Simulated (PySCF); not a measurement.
# OF (Oxygen monofluoride) at UCAM-B3LYP/aug-cc-pVTZ

What is the vertical electron affinity of OF (Oxygen monofluoride) at UCAM-B3LYP/aug-cc-pVTZ? Input form: a Python script.

The results are computed with PySCF 2.14.0.

1 further run of the same task is left out (set aside as unsound or not needed). Runs told in other sessions of the task aren't counted.

## 1. The molecule

OF: 2 atoms, total charge 0, spin state doublet. SMILES: `[O]F`. Geometry: relaxed at GFN2-xTB.

Bond lengths: O1–F2 1.298 Å.

## 2. A single-point energy at UCAM-B3LYP/aug-cc-pVTZ

calc.py

```python
# Oxygen monofluoride
from pyscf import gto, dft

mol = gto.M(
    atom='''
O    0.000000   0.000000   0.000000
F    0.000000   0.000000   1.298450
''',
    verbose=3,
    max_memory=1860,
    spin=1,
    basis='aug-cc-pvtz',
)

ks = dft.UKS(mol)
ks.xc = 'cam-b3lyp'
ks.conv_tol = 1e-10
ks.grids.level = 5
ks.kernel()
if not ks.converged:
    ks = ks.newton().run(ks.mo_coeff, ks.mo_occ)

energy = ks.e_tot
print('E(%s) = %.9f' % ('CAM-B3LYP', energy))
```

Run with:

```
$ OMP_NUM_THREADS=1 python calc.py
```

Standard output:

```text
WARN: HOMO -0.325714830832322 >= LUMO -0.32571483083232

converged SCF energy = -174.901661094852  <S^2> = 0.75335905  2S+1 = 2.0033562
E(CAM-B3LYP) = -174.901661095
```

It took 10 s on 1 thread of Intel Xeon 6975P-C (Granite Rapids), shared host; peak memory 0.44 GiB.

## 3. The singlet anion at the same level

run.py

```python
from pyscf import gto, dft

system = gto.Mole()
system.atom = [
    ('O', (0.000000, 0.000000, 0.000000)),
    ('F', (0.000000, 0.000000, 1.298450)),
]
system.basis = 'aug-cc-pvtz'
system.charge = -1
system.spin = 0
system.max_memory = 1860
system.verbose = 3
system.build()

mf = dft.RKS(system)
mf.xc = 'cam-b3lyp'
mf.grids.level = 5
mf.conv_tol = 1e-10
mf.kernel()
if not mf.converged:
    mf = mf.newton().run(mf.mo_coeff, mf.mo_occ)

etot = mf.e_tot
print('E(%s) = %.9f' % ('CAM-B3LYP', etot))
```

Run with:

```
$ OMP_NUM_THREADS=1 python run.py
```

Standard output:

```text
converged SCF energy = -174.962938650434
E(CAM-B3LYP) = -174.962938650
```

Run time: 6.6 s. Hardware: 1 thread of Intel Xeon 6975P-C (Granite Rapids), shared host; peak memory 0.42 GiB.

## 4. What came out

Level: UCAM-B3LYP/aug-cc-pVTZ.

| quantity | value |
| --- | --- |
| doublet OF: total energy | -174.90166 Eh |
| doublet OF: dipole moment | 0.15 D |
| doublet OF: HOMO energy (highest over α and β) | -10.63 eV |
| doublet OF: LUMO energy (lowest over α and β) | -3.36 eV |
| doublet OF: ⟨S²⟩ | 0.753 |
| singlet anion: total energy | -174.96294 Eh |
| singlet anion: HOMO energy | -0.26 eV |
| singlet anion: LUMO energy | 6.66 eV |
| singlet anion: HOMO–LUMO gap (to an unbound level, set by the basis) | 6.93 eV |
| vertical electron affinity (to the singlet anion) | 1.667 eV |

In words: At fixed nuclei the extra electron is bound by 1.67 eV (38 kcal/mol).
